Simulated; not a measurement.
## Energy of Au (space group No. 141) less that of fcc Au, by level of theory

Au (space group No. 141) is a hypothetical crystal here: gold set in the β-Sn structure. No measured value is used here.

Question: Put these levels in order of the energy of Au (space group No. 141) less that of fcc Au that they give for Au, smallest first: PBE, PBE-D3(BJ), PBEsol, r²SCAN.

Answer: r²SCAN (140 meV/atom), PBE (151 meV/atom), PBEsol (197 meV/atom), PBE-D3(BJ) (205 meV/atom)

Density-functional levels without +SOC have no spin–orbit coupling. Each level is taken at its own relaxed cell. The program's density-functional and Hartree–Fock values are scalar-relativistic unless marked +SOC, with PAW data made under PBE.
